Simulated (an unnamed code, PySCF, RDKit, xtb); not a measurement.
# Which structure has the formula [CH2Si2]−?, part 2 of 2

Task: start from the formula [CH2Si2]− (charge -1, odd number of electrons), draw up candidate structures, narrow them down in stages, and characterise the one that lies lowest at 298.15 K.

xtb, the unnamed code and PySCF; isolated molecules. The steps go on from the part before.

## Step 12: Free energies and the winner

Energies in kcal/mol from c899a; G adds the thermal terms to the CCSD(T)/def2-SVPD + MP2/def2-TZVPPD - MP2/def2-SVPD energy. The columns left of the relaxed level are at the tight-binding geometries.

```csv
label,SMILES,spin,GFN2-xTB,HF/STO-3G,r2SCAN-D4/def2-SVPD,"r2SCAN-D4/def2-SVPD, relaxed",HF/def2-SVPD,MP2/def2-SVPD,CCSD(T)/def2-SVPD + MP2/def2-TZVPPD - MP2/def2-SVPD,G,share at equilibrium,T1
c899a,[CH2]1[Si][Si]1 ‡,doublet,0.0,0.0,0.0,0.0,0.0,0.0,0.0,0.0,99.1 %,0.020
c219a,[Si]#C[SiH2-],doublet,-0.5,26.4,11.6,6.4,-2.0,14.9,6.4,2.8,0.9 %,0.064
c029a,[CH2][Si]#[Si-],doublet,-9.5,21.1,4.8,6.3,3.6,19.1,6.6,5.8,< 0.1 %,0.066
```

‡ marks the bonded skeleton alone, with all bonds drawn single: no Lewis structure was assigned that passes a check against the bond lengths.

Lowest found: c899a, `[CH2]1[Si][Si]1` ‡, a doublet of point group C2v. Bond lengths: C1–Si2 1.951 Å, C1–Si3 1.951 Å, Si2–Si3 2.319 Å, C1–H4 1.106 Å, C1–H5 1.106 Å. Angles: C1–Si2–Si3 53.5°, Si2–C1–Si3 73.0°, C1–Si3–Si2 53.5°, Si2–C1–H4 118.1°, Si2–C1–H5 118.1°, Si3–C1–H4 118.1°, Si3–C1–H5 118.1°, H4–C1–H5 108.3°.

```xyz
5

C    -1.5365    1.0346    0.3020
Si   -2.1735    2.6345   -0.6141
Si   -0.6280    2.5580    1.1135
H    -0.9291    0.3119   -0.2733
H    -2.2561    0.4672    0.9204
```

‡ marks the bonded skeleton alone, with all bonds drawn single: no Lewis structure was assigned that passes a check against the bond lengths.

## Step 13: Density, orbitals and dipole (PBE0/def2-TZVPD)

input.yaml

```yaml
crystal:
  periodic: [false, false, false]
  atoms:
    - symbol: C
      position_ang: [-1.536499, 1.034613, 0.302023]
    - symbol: Si
      position_ang: [-2.173481, 2.634455, -0.614106]
    - symbol: Si
      position_ang: [-0.627969, 2.557985, 1.113467]
    - symbol: H
      position_ang: [-0.929071, 0.311947, -0.273283]
    - symbol: H
      position_ang: [-2.256057, 0.467198, 0.920448]
basis:
  gaussian:
    orbitals: def2-TZVPD
total_charge: -1
magnetization:
  spin_polarized: true
  initial_magnetization: 1
hamiltonian:
  xc: pbe0
output:
  forces: true
  orbitals: {seedname: orbitals}
```

Run with:

```
$ dft run input.yaml --threads 1 --pin off --max-ram 2610MiB --events-out events.jsonl --progress --plain --runs-dir runs
```

What it wrote (excerpt; [...] marks lines left out):

```text
Warning: RAYON_NUM_THREADS=1 ignored (pool sized by the plan → 1); use --threads N
Functional definition: PBE0
  name "PBE0"
[...]
868 factors; their error is unknown
[...]
mean field -16815.82786185 eV, -617.9702757456 hartree, gradient 3.6e-6 eV, S^2 0.756289; 6 other end points of the search recorded, 0 dependent functions left out
[...]
reference -16815.82789186 eV, -617.9702768484 hartree; 19, 18 occupied and 122, 123 virtual orbitals, 868 factors
Total energy: -16815.82789186 eV, -617.9702768484 hartree
Atom 0 at    -1.536499     1.034613     0.302023 Å, force    -0.009531    -0.110907     0.003438 eV/Å
Atom 1 at    -2.173481     2.634455    -0.614106 Å, force     0.188576    -0.181799     0.233198 eV/Å
Atom 2 at    -0.627969     2.557985     1.113467 Å, force    -0.218494    -0.161727    -0.221648 eV/Å
Atom 3 at    -0.929071     0.311947    -0.273283 Å, force    -0.166847     0.249050     0.160245 eV/Å
Atom 4 at    -2.256057     0.467198     0.920448 Å, force     0.206296     0.205383    -0.175234 eV/Å
Dipole moment:    -0.030134    -0.346740     0.011598 e Å
```

It took 11 s on 1 thread of Arm Neoverse V2, shared host.

## Step 14: Frequencies after a tight-binding relaxation (GFN2-xTB)

start.xyz

```xyz
5
c899a
C     -1.536499     1.034613     0.302023
Si    -2.173481     2.634455    -0.614106
Si    -0.627969     2.557985     1.113467
H     -0.929071     0.311947    -0.273283
H     -2.256057     0.467198     0.920448
```

Run with:

```
$ xtb start.xyz --gfn 2 --ohess tight --chrg -1 --uhf 1
```

What it wrote (excerpt; [...] marks lines left out):

```text
* xtb version 6.7.1
[...]
          :  # basis functions                  26          :
[...]
          :  # electrons                        15          :
[...]
          :  Hamiltonian                  GFN2-xTB          :
[...]
          :  net charge                         -1          :
          :  unpaired electrons                  1          :
[...]
   *** convergence criteria satisfied after 13 iterations ***
[...]
   *** GEOMETRY OPTIMIZATION CONVERGED AFTER 7 ITERATIONS ***
[...]
   *** convergence criteria satisfied after 3 iterations ***
[...]
         ::                     SUMMARY                     ::
         :::::::::::::::::::::::::::::::::::::::::::::::::::::
         :: total energy              -6.567451736831 Eh    ::
         :: gradient norm              0.000054102393 Eh/a0 ::
         :: HOMO-LUMO gap              1.335025631203 eV    ::
         ::.................................................::
         :: SCC energy                -6.630113193692 Eh    ::
         :: -> isotropic ES            0.144643197918 Eh    ::
         :: -> anisotropic ES         -0.021509561871 Eh    ::
         :: -> anisotropic XC         -0.024333059793 Eh    ::
         :: -> dispersion             -0.004475894387 Eh    ::
         :: repulsion energy           0.062661456861 Eh    ::
         :: add. restraining           0.000000000000 Eh    ::
         :: total charge              -1.000000000000 e     ::
         :::::::::::::::::::::::::::::::::::::::::::::::::::::
[...]
         8        1.0000           -0.0070413              -0.1916 (HOMO)
         9                          0.0420200               1.1434 (LUMO)
[...]
     #   Z          covCN         q      C6AA      α(0)
     1   6          3.578    -0.195    25.215     7.293
     2  14          1.835    -0.191   214.836    31.149
     3  14          1.835    -0.191   214.836    31.149
     4   1          0.921    -0.212    11.731     5.356
     5   1          0.921    -0.212    11.731     5.356
[...]
          | TOTAL ENERGY               -6.567451736831 Eh   |
          | TOTAL ENTHALPY             -6.538309870192 Eh   |
          | TOTAL FREE ENERGY          -6.568456468955 Eh   |
          | GRADIENT NORM               0.000054120967 Eh/α |
[...]
```

## Step 15: Electronic excitations (TD-CAM-B3LYP/def2-SVPD)

calc.py

```python
from pyscf import gto, dft, tdscf

mol = gto.M(
    atom='''
C   -1.536499   1.034613   0.302023
Si  -2.173481   2.634455  -0.614106
Si  -0.627969   2.557985   1.113467
H   -0.929071   0.311947  -0.273283
H   -2.256057   0.467198   0.920448
''',
    basis='def2-svpd',
    max_memory=1860,
    charge=-1,
    verbose=3,
    spin=1,
)

mf = dft.UKS(mol)
mf.xc = 'cam-b3lyp'
mf = mf.density_fit(auxbasis='def2-universal-jkfit')
mf.max_cycle = 100
mf.grids.level = 2
mf.kernel()
if not mf.converged:
    mf = mf.newton().run(mf.mo_coeff, mf.mo_occ)

e_final = mf.e_tot
print(f'total energy: {e_final:.8f} hartree')

td = mf.TDA()
td.nstates = 5
td.kernel()
td.analyze()
roots = td.e * 27.211386
osc = td.oscillator_strength()
print('state   eV      nm      f')
for i, (w, f) in enumerate(zip(roots, osc), 1):
    print('%3d %9.4f %8.1f %9.5f' % (i, w, 1239.842 / w, f))
```

Run with:

```
$ OMP_NUM_THREADS=1 python calc.py
```

What it wrote:

```text
WARN: HOMO -0.159273164003458 >= LUMO -0.159273164003459

converged SCF energy = -617.994108899128  <S^2> = 0.75430488  2S+1 = 2.0043003
total energy: -617.99410890 hartree
Excitation energies (eV)
[0.51212168 1.37776235 1.60710344 2.08572613 2.40037374]

** Excitation energies and oscillator strengths **
state   eV      nm      f
  1    0.5121   2421.0   0.00047
  2    1.3778    899.9   0.00000
  3    1.6071    771.5   0.00000
  4    2.0857    594.4   0.02713
  5    2.4004    516.5   0.00022
```

The roots found:

```csv
excited state,energy (eV),strength
1,0.512,0.0005
2,1.378,0.0000
3,1.607,0.0000
4,2.086,0.0271
5,2.400,0.0002
```

## Step 16: One electron fewer at the same geometry (PBE0/def2-TZVPD)

Changes to input.yaml since step 13:

```diff
@@ -14,12 +14,3 @@
 basis:
-  gaussian:
-    orbitals: def2-TZVPD
-total_charge: -1
-magnetization:
-  spin_polarized: true
-  initial_magnetization: 1
-hamiltonian:
-  xc: pbe0
-output:
-  forces: true
-  orbitals: {seedname: orbitals}
+  gaussian: {orbitals: def2-TZVPD}
+hamiltonian: {xc: {name: PBE0}}
```

Run with:

```
$ dft run input.yaml --threads 1 --pin off --max-ram 2610MiB --events-out events.jsonl --progress --plain --runs-dir runs
```

What it wrote:

```text
Warning: RAYON_NUM_THREADS=1 ignored (pool sized by the plan → 1); use --threads N
[... 2 set-up lines as earlier in the session ...]
  parameter a = 0.25
  parameter kappa = 0.804
  parameter beta = 0.06672455060314922
  exchange = (1 - a)*pbe_x(kappa = kappa, mu = beta*pi^2/3) + a*exact_x
  correlation = pbe_c(beta = beta)
868 factors; their error is unknown
mean field evaluation 1: about -16805.3824 eV, gradient 5.8e1 eV
mean field evaluation 2: about -16779.3862 eV, gradient 9.1e1 eV
mean field evaluation 4: about -16813.4981 eV, gradient 6.2e0 eV
mean field evaluation 8: about -16813.6376 eV, gradient 2.2e-1 eV
mean field evaluation 16: about -16813.6376 eV, gradient 1.7e-5 eV
mean field -16813.63764421 eV, -617.8897867317 hartree, gradient 1.7e-5 eV, S^2 0.000000; 2 other end points of the search recorded, 0 dependent functions left out
reference -16813.63767335 eV, -617.8897878026 hartree; 18, 18 occupied and 123, 123 virtual orbitals, 868 factors
Total energy: -16813.63767335 eV, -617.8897878026 hartree
```

It took 3.3 s on 1 thread of Arm Neoverse V2, shared host.

Difference from the parent: 2.19 eV. Only this spin of the product was run; a higher spin can lie lower.

## Step 17: The quartet at the same geometry (PBE0/def2-TZVPD)

input.yaml

```yaml
crystal:
  periodic: [false, false, false]
  atoms:
    - {symbol: C, position_ang: [-1.536499, 1.034613, 0.302023]}
    - {symbol: Si, position_ang: [-2.173481, 2.634455, -0.614106]}
    - {symbol: Si, position_ang: [-0.627969, 2.557985, 1.113467]}
    - {symbol: H, position_ang: [-0.929071, 0.311947, -0.273283]}
    - {symbol: H, position_ang: [-2.256057, 0.467198, 0.920448]}
basis:
  gaussian: {orbitals: def2-TZVPD}
total_charge: -1
magnetization: {spin_polarized: true, initial_magnetization: 3}
hamiltonian: {xc: pbe0}
```

Run with:

```
$ dft run input.yaml --threads 1 --pin off --max-ram 2610MiB --events-out events.jsonl --progress --plain --runs-dir runs
```

What it wrote (excerpt; [...] marks lines left out):

```text
Warning: RAYON_NUM_THREADS=1 ignored (pool sized by the plan → 1); use --threads N
[... 7 set-up lines as earlier in the session ...]
868 factors; their error is unknown
mean field evaluation 1: about -16812.9902 eV, gradient 1.9e1 eV
mean field evaluation 2: about -16810.5127 eV, gradient 2.7e1 eV
mean field evaluation 4: about -16814.7047 eV, gradient 6.5e-1 eV
mean field evaluation 8: about -16814.7110 eV, gradient 3.2e-2 eV
mean field evaluation 16: about -16814.7191 eV, gradient 1.4e-4 eV
mean field -16814.71910889 eV, -617.9295298259 hartree, gradient 4.6e-5 eV, S^2 3.771539; 2 other end points of the search recorded, 0 dependent functions left out
reference -16814.71913827 eV, -617.9295309056 hartree; 20, 17 occupied and 121, 124 virtual orbitals, 868 factors
Total energy: -16814.71913827 eV, -617.9295309056 hartree
```

It took 6.6 s on 1 thread of Arm Neoverse V2, shared host.

It lies 1.11 eV above the doublet.

## Step 18: Stability of the SCF solution (PBE0/def2-SVP)

mol.xyz

```xyz
5

C     -1.536499     1.034613     0.302023
Si    -2.173481     2.634455    -0.614106
Si    -0.627969     2.557985     1.113467
H     -0.929071     0.311947    -0.273283
H     -2.256057     0.467198     0.920448
```

run.py

```python
from pyscf import gto, dft

system = gto.Mole()
system.atom = 'mol.xyz'
system.max_memory = 1860
system.spin = 1
system.charge = -1
system.basis = 'def2-svp'
system.verbose = 3
system.build()

calc0 = dft.UKS(system)
calc0.xc = 'pbe0'
calc0 = calc0.density_fit(auxbasis='def2-universal-jkfit')
calc0.grids.level = 3
calc0.max_cycle = 100
calc0.kernel()
if not calc0.converged:
    calc0 = calc0.newton().run(calc0.mo_coeff, calc0.mo_occ)

energy = calc0.e_tot
print('Final energy', energy)
mo_i, mo_e, stable_i, stable_e = calc0.stability(internal=True, external=True, return_status=True)
print('stable: internal', stable_i, 'external', stable_e)
```

Run with:

```
$ OMP_NUM_THREADS=1 python run.py
```

What it wrote:

```text
WARN: HOMO -0.173500042124281 >= LUMO -0.17350004212428

converged SCF energy = -617.722329267285  <S^2> = 0.75412711  2S+1 = 2.0041229
Final energy -617.7223292672845
<class 'pyscf.df.df_jk.DFUKS'> wavefunction is stable in the internal stability analysis
<class 'pyscf.df.df_jk.DFUKS'> wavefunction is stable in the real -> complex stability analysis
<class 'pyscf.df.df_jk.DFUKS'> wavefunction has an UHF/UKS -> GHF/GKS instability
stable: internal True external False
```

The stability test raises a flag; for an open shell a flag towards a general spinor solution can be the free rotation of the spin.

## Step 19: Summary of results

The summary covers parts 1 to 2.

| quantity | value |
| --- | --- |
| lowest structure found | [CH2]1[Si][Si]1 ‡, doublet, C2v |
| next finalist | [Si]#C[SiH2-], doublet, 2.8 kcal/mol higher in G |
| share at equilibrium, among the finalists | 99.1 % |
| funnel | 17 starts, 9 minima at GFN2-xTB, 7 screening runs, 3 relaxed, 3 ranked |
| harmonic wavenumbers, lowest and highest (r2SCAN-D4/def2-SVPD) | 406 and 3033 cm⁻¹ |
| rotational constants, same geometry | 0.5058, 0.2185, 0.1572 cm⁻¹ |
| HOMO energy (highest over α and β) (PBE0/def2-TZVPD) | -0.09 eV |
| LUMO energy (lowest over α and β) (PBE0/def2-TZVPD) | 2.10 eV |
| lowest excitation (TD-CAM-B3LYP/def2-SVPD) | 0.51 eV (f = 0.000) |
| strongest of the states computed, same level | 2.09 eV (f = 0.027) |
| vertical detachment energy | 2.19 eV |
| vertical quartet less doublet | +1.11 eV |

**Reading.** The lowest structure found is `[CH2]1[Si][Si]1` ‡. The margin, 2.8 kcal/mol, is modest. HF/STO-3G, r2SCAN-D4/def2-SVPD, r2SCAN-D4/def2-SVPD, relaxed and MP2/def2-SVPD already put its bonding pattern lowest among the structures in one piece; GFN2-xTB favours the doublet [CH2][Si]#[Si-]; HF/def2-SVPD favours the doublet [Si]#C[SiH2-]. A large T1 diagnostic among the finalists warns that one reference determinant may not suffice. It concerns: the finalist [Si]#C[SiH2-] (doublet); the finalist [CH2][Si]#[Si-] (doublet). In an anion, excitations above the detachment energy lie in the continuum and hang on the basis, so they needn't be bound states. The stability test raises a flag; for an open shell a flag towards a general spinor solution can be the free rotation of the spin. The search is not exhaustive (a finite list of starts, one conformer a finalist), so a lower isomer can't be ruled out.

‡ marks the bonded skeleton alone, with all bonds drawn single: no Lewis structure was assigned that passes a check against the bond lengths.
